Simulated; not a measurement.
Input (RI-MP2/def2-TZVPPD):
A basis named .json is the Basis Set Exchange file of that set.

Input:
```yaml
crystal:
  periodic: [false, false, false]
  atoms:
    - {symbol: I, position_ang: [0.00000000, 0.00000000, 0.00000000]}
basis:
  gaussian:
    orbitals: def2-TZVPPD.json
    fitting: {mean_field: def2-universal-jkfit, correlation: def2-TZVPPD-RIFIT.json}
magnetization: {spin_polarized: true, initial_magnetization: 1}
correlation: {method: mp2, electrons: outside_noble_gas}
scf: {lower_state_search: full}
```

End of the output:

```
integrals: 0.01 GiB planned
218 factors; integrals over basis functions are off by at most 6.8e-1 eV
200 factors; integrals over basis functions are off by at most 5.5e-1 eV
mean field: 0.08 GiB planned
mean field evaluation 1: about -8072.3102 eV, gradient 4.7e0 eV
mean field evaluation 2: about -8072.4676 eV, gradient 1.6e0 eV
mean field evaluation 4: about -8072.4931 eV, gradient 1.5e-1 eV
mean field evaluation 8: about -8072.4904 eV, gradient 5.1e-1 eV
mean field evaluation 16: about -8072.4932 eV, gradient 1.2e-1 eV
mean field evaluation 32: about -8072.4934 eV, gradient 9.1e-5 eV
mean field -8072.49335718 eV, -296.6586591440 hartree, gradient 1.5e-6 eV, S^2 0.759792; 5 other end points of the search recorded, 0 dependent functions left out
9 core orbitals not correlated
reference -8072.49335718 eV, -296.6586591440 hartree; 4, 3 occupied and 46, 47 virtual orbitals, 200 factors
second order -3.09496544 eV of doubles, -0.00000000 eV of singles
Total energy: -8075.58832262 eV, -296.7723970259 hartree
```
